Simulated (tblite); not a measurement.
# BSiNH8 (SMILES [BH3-][NH2+][SiH3]) at IPEA1-xTB

Aim: the vertical singlet–triplet gap of BSiNH8 at IPEA1-xTB, from 2 runs. Input form: a Python script.

The results are computed with tblite 0.8.0.

23 further runs of the same task are left out: 23 set aside as unsound or not needed.

## 1. The system as given

BSiNH8 has 11 atoms, charge 0, and is taken as a singlet. As SMILES, `[BH3-][NH2+][SiH3]`. The shape is that of a GFN2-xTB optimisation.

Bond lengths: B1–N2 1.686 Å, N2–Si3 1.781 Å, B1–H4 1.190 Å, B1–H5 1.192 Å, B1–H6 1.190 Å, N2–H7 1.013 Å, N2–H8 1.013 Å, Si3–H9 1.456 Å, Si3–H10 1.456 Å, Si3–H11 1.471 Å. Some angles: B1–N2–Si3 115.8°, B1–N2–H7 103.1°, B1–N2–H8 103.2°, Si3–N2–H7 113.3°, Si3–N2–H8 113.3°, N2–B1–H4 105.7°, N2–B1–H5 104.8°, N2–B1–H6 105.6°, N2–Si3–H9 107.0°, N2–Si3–H10 106.9°.

## 2. Energy and gradient at IPEA1-xTB

Contents of script.py:

```python
import json
import numpy as np
from tblite.interface import Calculator

symbols = ["B", "N", "Si", "H", "H", "H", "H", "H", "H", "H", "H"]
numbers = np.array([5, 7, 14, 1, 1, 1, 1, 1, 1, 1, 1])
positions = np.array([  # bohr
    [0.839284, 2.673263, 0.162705],
    [0.582168, -0.380874, 1.032357],
    [-1.289020, -2.323947, -0.981675],
    [-1.260825, 3.476680, 0.139556],
    [2.135107, 3.615896, 1.745616],
    [1.800134, 2.645749, -1.870054],
    [2.405678, -0.953197, 1.155076],
    [-0.095129, -0.269267, 2.820152],
    [-3.839375, -1.292176, -0.949644],
    [-0.056163, -2.347210, -3.441550],
    [-1.221878, -4.844937, 0.187461],
])

calculator = Calculator("IPEA1-xTB", numbers, positions, charge=0, uhf=0)
calculator.set("accuracy", 0.1)
calculator.add("spin-polarization", 1.0)
res = calculator.singlepoint()

print(f"E(total): {res.get('energy') * 2625.4996:.8f} kJ/mol")
eps = np.atleast_2d(res.get("orbital-energies")) * 27.211386
occ = np.atleast_2d(res.get("orbital-occupations"))
filled = occ.sum(axis=0) if eps.shape[0] == 1 else occ[0]
homo = np.nonzero(filled > 0.5)[0].max()
print(f"HOMO {eps[0, homo]:.4f} eV")
if homo + 1 < eps.shape[1]:
    print(f"LUMO {eps[0, homo + 1]:.4f} eV, gap {eps[0, homo + 1] - eps[0, homo]:.4f} eV")
mu = res.get("dipole") * 2.541746
print(f"Dipole moment: {np.linalg.norm(mu):.4f} D, components " + " ".join(f"{c:.4f}" for c in mu))
q = res.get("charges")
g = res.get("gradient")
print("atom     charge      dE/dx        dE/dy        dE/dz   (Eh/bohr)")
for i, s in enumerate(symbols):
    print(f"{s:<2}{i + 1:<3} {q[i]:9.4f} {g[i, 0]:12.7f} {g[i, 1]:12.7f} {g[i, 2]:12.7f}")
print(f"gradient norm {np.linalg.norm(g):.6f} Eh/bohr")
out = {k: np.asarray(res.get(k)).tolist() for k in ("energy", "gradient", "charges", "dipole", "orbital-energies", "orbital-occupations")}
out.update(symbols=symbols, positions=(positions * 0.529177210903).tolist())
json.dump(out, open("results.json", "w"))
```

Run with:

```
$ python script.py
```

Standard output:

```text
------------------------------------------------------------
  cycle        total energy    energy error   density error
------------------------------------------------------------
      1     -11.79802303707  -1.1957404E+01   3.4007470E-01
      2     -11.89931854029  -1.0129550E-01   1.8714267E-01
      3     -11.89423330731   5.0852330E-03   8.1615635E-02
      4     -11.91225968300  -1.8026376E-02   9.6254465E-03
      5     -11.91278710713  -5.2742413E-04   2.3051389E-03
      6     -11.91281747492  -3.0367785E-05   9.1816815E-04
      7     -11.91282542970  -7.9547841E-06   2.9089321E-04
      8     -11.91282574001  -3.1030298E-07   7.8242018E-05
      9     -11.91282577083  -3.0822298E-08   6.7698981E-06
     10     -11.91282577114  -3.1599434E-10   1.5212236E-06
------------------------------------------------------------

 total:                                   0.009 sec
E(total): -31277.11929701 kJ/mol
HOMO -12.8278 eV
LUMO -6.7449 eV, gap 6.0829 eV
Dipole moment: 5.8843 D, components -0.1458 -5.5141 2.0492
atom     charge      dE/dx        dE/dy        dE/dz   (Eh/bohr)
B 1     -0.2067    0.0018477    0.0127128   -0.0023749
N 2     -0.2105    0.0011448   -0.0200545    0.0100473
Si3      0.2789    0.0110449    0.0179854    0.0092234
H 4     -0.0658    0.0043609   -0.0034192    0.0009543
H 5     -0.0688   -0.0025671   -0.0026112   -0.0028680
H 6     -0.0659   -0.0017979   -0.0017250    0.0050715
H 7      0.2141   -0.0080274    0.0042912   -0.0065452
H 8      0.2141   -0.0015795    0.0025243   -0.0108242
H 9     -0.0270   -0.0126933    0.0041615    0.0011387
H 10    -0.0270    0.0066639   -0.0012525   -0.0116065
H 11    -0.0354    0.0016029   -0.0126128    0.0077835
gradient norm 0.046100 Eh/bohr
```

Wall time 0.17 s (1 thread of Intel Xeon at 2.70GHz, shared host).

## 3. The triplet

Contents of xtb_job.py:

```python
import json
import numpy as np
from tblite.interface import Calculator
from tblite.interface import symbols_to_numbers

geometry = """
B      0.444130     1.414630     0.086100
N      0.308070    -0.201550     0.546300
Si    -0.682120    -1.229780    -0.519480
H     -0.667200     1.839780     0.073850
H      1.129850     1.913450     0.923740
H      0.952590     1.400070    -0.989590
H      1.273030    -0.504410     0.611240
H     -0.050340    -0.142490     1.492360
H     -2.031710    -0.683790    -0.502530
H     -0.029720    -1.242090    -1.821190
H     -0.646590    -2.563830     0.099200
"""
lines = [l.split() for l in geometry.strip().splitlines()]
symbols = [l[0] for l in lines]
numbers = np.array(symbols_to_numbers(symbols))
positions = np.array([l[1:4] for l in lines], float) / 0.529177210903

calculator = Calculator("IPEA1-xTB", numbers, positions, charge=0, uhf=2)
calculator.set("verbosity", 0)
calculator.set("accuracy", 0.1)
calculator.add("spin-polarization", 1.0)
res = calculator.singlepoint()

print(f"Total energy: {res.get('energy') * 2625.4996:.8f} kJ/mol")
eps = np.atleast_2d(res.get("orbital-energies")) * 27.211386
occ = np.atleast_2d(res.get("orbital-occupations"))
filled = occ.sum(axis=0) if eps.shape[0] == 1 else occ[0]
homo = np.nonzero(filled > 0.5)[0].max()
print(f"HOMO {eps[0, homo]:.4f} eV")
if homo + 1 < eps.shape[1]:
    print(f"LUMO {eps[0, homo + 1]:.4f} eV, gap {eps[0, homo + 1] - eps[0, homo]:.4f} eV")
mu = res.get("dipole") * 2.541746
print(f"dipole: {np.linalg.norm(mu):.4f} D, components " + " ".join(f"{c:.4f}" for c in mu))
q = res.get("charges")
g = res.get("gradient")
print("atom     charge      dE/dx        dE/dy        dE/dz   (Eh/bohr)")
for i, s in enumerate(symbols):
    print(f"{s:<2}{i + 1:<3} {q[i]:9.4f} {g[i, 0]:12.7f} {g[i, 1]:12.7f} {g[i, 2]:12.7f}")
print(f"gradient norm {np.linalg.norm(g):.6f} Eh/bohr")
out = {k: np.asarray(res.get(k)).tolist() for k in ("energy", "gradient", "charges", "dipole", "orbital-energies", "orbital-occupations")}
out.update(symbols=symbols, positions=(positions * 0.529177210903).tolist())
json.dump(out, open("results.json", "w"))
```

Run with:

```
$ python xtb_job.py
```

Standard output:

```text
Total energy: -30652.77280639 kJ/mol
HOMO -6.4665 eV
LUMO -5.6535 eV, gap 0.8130 eV
dipole: 3.7842 D, components 1.2956 -2.1119 2.8603
atom     charge      dE/dx        dE/dy        dE/dz   (Eh/bohr)
B 1     -0.1379    0.0279134    0.0576383    0.0193539
N 2     -0.2284   -0.0260400   -0.0660580   -0.0116701
Si3      0.1402    0.0234537    0.0187352    0.0277911
H 4     -0.0408   -0.0032553   -0.0116187   -0.0102325
H 5      0.0336   -0.0036846   -0.0059719   -0.0036290
H 6     -0.0423   -0.0117652   -0.0091057   -0.0044045
H 7      0.1529   -0.0106603    0.0083316   -0.0052455
H 8      0.1527    0.0018669    0.0049226   -0.0135450
H 9     -0.0242   -0.0121836    0.0115713    0.0052224
H 10    -0.0252    0.0127504    0.0044806   -0.0113457
H 11     0.0194    0.0016045   -0.0129253    0.0077049
gradient norm 0.114684 Eh/bohr
```

It took 0.17 s on 1 thread of Intel Xeon at 2.70GHz, shared host.

## 4. Summary of results

Level: IPEA1-xTB.

| quantity | value |
| --- | --- |
| singlet: total energy | -11.91283 Eh |
| singlet: dipole moment | 5.88 D |
| singlet: HOMO energy | -12.83 eV |
| singlet: LUMO energy | -6.74 eV |
| singlet: HOMO–LUMO gap | 6.08 eV |
| singlet: largest force on an atom | 1.184 eV/Å |
| triplet: total energy | -11.67502 Eh |
| triplet: dipole moment | 3.78 D |
| triplet: HOMO energy (as the program lists it) | -6.47 eV |
| triplet: LUMO energy (as the program lists it) | -5.65 eV |
| triplet: largest force on an atom | 3.700 eV/Å |
| vertical energy of the triplet above the singlet | 6.471 eV |

At this shape the triplet lies 6.47 eV (624 kJ/mol) above the singlet. The largest force (singlet) is 1.18 eV/Å: the shape isn't a stationary point for this species at this level. Mulliken charges (triplet) run from -0.23 on N2 to +0.15 on H7.
